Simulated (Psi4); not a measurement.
# C3H5Cl (2-chloropropene): CCSD/def2-SVP

What is the vertical singlet–triplet gap of C3H5Cl (2-chloropropene) at CCSD/def2-SVP? 

Program for the calculation: Psi4 1.11.

2 further runs of the same task are left out: 2 set aside as unsound or not needed. Runs told in other sessions of the task aren't counted.

## 1. The system as given

The species is C3H5Cl (9 atoms), meant as a singlet with charge 0. As SMILES, `C=C(C)Cl`. Geometry: relaxed at PBE0-D4/def2-TZVP.

Bond lengths: C1–C2 1.323 Å, C2–C3 1.486 Å, C2–Cl4 1.739 Å, C1–H5 1.081 Å, C1–H6 1.083 Å, C3–H7 1.093 Å, C3–H8 1.093 Å, C3–H9 1.091 Å. Some angles: C1–C2–C3 126.4°, C1–C2–Cl4 119.8°, C3–C2–Cl4 113.8°, C2–C1–H5 122.1°, C2–C1–H6 119.5°, C2–C3–H7 110.6°, C2–C3–H8 110.6°, C2–C3–H9 110.3°, H5–C1–H6 118.4°, H7–C3–H8 107.3°.

## 2. A single-point energy at CCSD/def2-SVP

File c3h5cl.xyz:

```xyz
9
C3H5Cl
C     -0.231310     1.302260    -0.474160
C     -0.190530    -0.019610    -0.427330
C      0.323140    -0.847030     0.695450
Cl    -0.777200    -0.951810    -1.773520
H     -0.621600     1.834610    -1.330690
H      0.135450     1.878140     0.367040
H     -0.459760    -1.507750     1.076110
H      1.148070    -1.480680     0.360190
H      0.673750    -0.208140     1.506920
```

File c3h5cl.py:

```python
import psi4

psi4.set_memory('2200 MB')
psi4.set_num_threads(1)
psi4.set_output_file('run.log', False)

with open('c3h5cl.xyz') as f:
    atoms = ''.join(f.readlines()[2:])
mol = psi4.geometry('0 1\n' + atoms + 'symmetry c1')

psi4.set_options({
    'basis': 'def2-SVP',
    'puream': True,
    'e_convergence': 1e-09,
    'd_convergence': 1e-08,
    'scf_type': 'pk',
    'num_frozen_docc': 8,
})

energy_value = psi4.energy("ccsd", molecule=mol)
print(f'ccsd energy: {energy_value:.10f} Eh')
```

Run with:

```
python c3h5cl.py
```

run.log (excerpt; [...] marks lines left out):

```text
[...]
  Running in c1 symmetry.
[...]
  Nuclear repulsion =  149.772381424033114
[...]
  Multiplicity = 1
[...]
  Nalpha       = 20
  Nbeta        = 20
[...]
    Number of basis functions: 85
[...]
   @RHF iter   1:  -575.66619563379072   -4.06892e-01   4.41104e-03 DIIS/ADIIS
[...]
   @RHF iter  12:  -575.76198032322213   -6.82121e-12   5.90558e-09 DIIS
[...]
    Orbital Energies [Eh]
    ---------------------
    Doubly Occupied:
       1A   -104.786785     2A    -11.300509     3A    -11.245022
       4A    -11.240417     5A    -10.550792     6A     -8.025831
       7A     -8.022319     8A     -8.022313     9A     -1.159753
      10A     -1.021681    11A     -0.950926    12A     -0.735574
      13A     -0.644568    14A     -0.625939    15A     -0.596236
      16A     -0.547355    17A     -0.513349    18A     -0.485519
      19A     -0.444165    20A     -0.360077
[...]
  @RHF Final Energy:  -575.76198032322213
   => Energetics <=
    Nuclear Repulsion Energy =            149.7723814240331137
    One-Electron Energy =               -1088.5104648564599756
    Two-Electron Energy =                 362.9761031092047006
    Total Energy =                       -575.7619803232221329
[...]
 Multipole Moments:
 ------------------------------------------------------------------------------------
     Multipole            Electronic (a.u.)      Nuclear  (a.u.)        Total (a.u.)
 ------------------------------------------------------------------------------------
 L = 1.  Multiply by 2.5417464519 to convert [e a0] to [Debye]
 Dipole X            :         -2.6383879            2.8962868            0.2578989
 Dipole Y            :         -2.4841966            2.7217043            0.2375077
 Dipole Z            :         -5.9950264            6.5806737            0.5856473
 Magnitude           :                                                    0.6825720
[...]
      * MP2 total energy                      = -576.308647887718166
[...]
      * CCSD total energy                     = -576.354448440374654
```

Standard output:

```text
ccsd energy: -576.3544484404 Eh
```

It took 35 s on 1 thread of AMD EPYC 7R43 (Zen 3), shared host; peak memory 0.5 GiB.

## 3. The triplet at the same level

c3h5cl.xyz is that of step 2.

File run.py:

```python
import psi4

psi4.set_memory('2200 MB')
psi4.set_num_threads(1)
psi4.set_output_file('run.log', False)

with open('c3h5cl.xyz') as f:
    atoms = ''.join(f.readlines()[2:])
m = psi4.geometry('0 3\n' + atoms + 'symmetry c1')

options = {'reference': 'uhf', 'puream': True, 'e_convergence': 1e-09, 'd_convergence': 1e-08, 'scf_type': 'pk', 'num_frozen_docc': 8, 'maxiter': 100}
psi4.set_options(options)

e_tot = psi4.energy("ccsd/def2-SVP")
print('E =', round(e_tot, 9))
for k, v in sorted(psi4.core.scalar_variables().items()):
    print(f'{k:45s} {v:18.10f}')
```

Run with:

```
python run.py
```

run.log (excerpt; [...] marks lines left out):

```text
[...]
  Running in c1 symmetry.
[...]
  Nuclear repulsion =  149.772381424033114
[...]
  Multiplicity = 3
[...]
  Nalpha       = 21
  Nbeta        = 19
[...]
    Number of basis functions: 85
[...]
   @UHF iter   1:  -575.48060885635130   -2.21306e-01   4.84302e-03 ADIIS/DIIS
[...]
   @UHF iter  15:  -575.63504886217993   -5.91172e-12   7.39687e-09 DIIS
[...]
   @S^2 Observed:                2.024627255E+00
[...]
    Orbital Energies [Eh]
    ---------------------
    Alpha Occupied:
       1A   -104.788242     2A    -11.277113     3A    -11.242031
       4A    -11.238650     5A    -10.551451     6A     -8.025172
       7A     -8.024711     8A     -8.022985     9A     -1.181861
      10A     -1.043061    11A     -0.964355    12A     -0.762961
      13A     -0.654104    14A     -0.639809    15A     -0.630111
      16A     -0.549678    17A     -0.526399    18A     -0.512112
      19A     -0.450662    20A     -0.444114    21A     -0.240417
    Alpha Virtual:
      22A      0.183348    23A      0.205677    24A      0.224356
      25A      0.264412    26A      0.272922    27A      0.284878
[...]
  @UHF Final Energy:  -575.63504886217993
   => Energetics <=
    Nuclear Repulsion Energy =            149.7723814240331137
    One-Electron Energy =               -1088.3946302922799987
    Two-Electron Energy =                 362.9872000060669279
    Total Energy =                       -575.6350488621799286
  UHF NO Occupations:
  HONO-2 :   19  A 1.9952080
  HONO-1 :   20  A 1.0000000
  HONO-0 :   21  A 1.0000000
  LUNO+0 :   22  A 0.0047920
  LUNO+1 :   23  A 0.0032770
[...]
 Multipole Moments:
 ------------------------------------------------------------------------------------
     Multipole            Electronic (a.u.)      Nuclear  (a.u.)        Total (a.u.)
 ------------------------------------------------------------------------------------
 L = 1.  Multiply by 2.5417464519 to convert [e a0] to [Debye]
 Dipole X            :         -2.6583689            2.8962868            0.2379179
 Dipole Y            :         -2.4288772            2.7217043            0.2928271
 Dipole Z            :         -6.0377830            6.5806737            0.5428907
 Magnitude           :                                                    0.6611225
[...]
      * MP2 total energy                      = -576.137400326846318
[...]
      * CCSD total energy                     = -576.192335841328941
```

The script printed:

```text
E = -576.192335841
CC D1 DIAGNOSTIC                                    0.0000000000
CC D2 DIAGNOSTIC                                    0.0000000000
CC NEW D1 DIAGNOSTIC                                0.0000000000
CC T1 DIAGNOSTIC                                    0.0231319123
CCSD CORRELATION ENERGY                            -0.5572869791
CCSD DOUBLES ENERGY                                -0.5572869791
CCSD ITERATIONS                                    19.0000000000
CCSD OPPOSITE-SPIN CORRELATION ENERGY              -0.4391362844
CCSD SAME-SPIN CORRELATION ENERGY                  -0.1181506948
CCSD SINGLES ENERGY                                 0.0000000000
CCSD TOTAL ENERGY                                -576.1923358413
CURRENT CORRELATION ENERGY                         -0.5572869791
CURRENT ENERGY                                   -576.1923358413
CURRENT REFERENCE ENERGY                         -575.6350488622
DD SOLVATION ENERGY                                 0.0000000000
HF KINETIC ENERGY                                 575.6625526339
HF POTENTIAL ENERGY                             -1151.2976014961
HF TOTAL ENERGY                                  -575.6350488622
HF VIRIAL RATIO                                     1.9999522224
MP2 CORRELATION ENERGY                             -0.5023514647
MP2 DOUBLES ENERGY                                 -0.5023514647
MP2 OPPOSITE-SPIN CORRELATION ENERGY               -0.3797032898
MP2 SAME-SPIN CORRELATION ENERGY                   -0.1226481749
MP2 SINGLES ENERGY                                 -0.0000000000
MP2 TOTAL ENERGY                                 -576.1374003268
NUCLEAR REPULSION ENERGY                          149.7723814240
ONE-ELECTRON ENERGY                             -1088.3946302923
PCM POLARIZATION ENERGY                             0.0000000000
PE ENERGY                                           0.0000000000
SCF ITERATION ENERGY                             -575.6350488622
SCF ITERATIONS                                     15.0000000000
SCF TOTAL ENERGY                                 -575.6350488622
TWO-ELECTRON ENERGY                               362.9872000061
```

Wall time 87 s (1 thread of AMD EPYC 7R43 (Zen 3), shared host); peak memory 0.53 GiB.

## 4. Outcome

Level: CCSD/def2-SVP, 8 core orbitals frozen.

```
                                                           quantity          value
                                              singlet: total energy  -576.35445 Eh
                       singlet: HOMO energy (Hartree–Fock orbitals)       -9.80 eV
                       singlet: LUMO energy (Hartree–Fock orbitals)        4.27 eV
                     singlet: HOMO–LUMO gap (Hartree–Fock orbitals)       14.07 eV
               singlet: correlation energy (8 core orbitals frozen)     -592.5 mEh
                                             singlet: T1 diagnostic          0.009
                                              triplet: total energy  -576.19234 Eh
triplet: HOMO energy (Hartree–Fock orbitals) (highest over α and β)       -6.54 eV
 triplet: LUMO energy (Hartree–Fock orbitals) (lowest over α and β)        1.01 eV
               triplet: correlation energy (8 core orbitals frozen)     -557.3 mEh
                         triplet: ⟨S²⟩ of the reference determinant          2.025
                                             triplet: T1 diagnostic          0.023
                   vertical energy of the triplet above the singlet       4.411 eV
```

In words: At this shape the triplet lies 4.41 eV (102 kcal/mol) above the singlet.
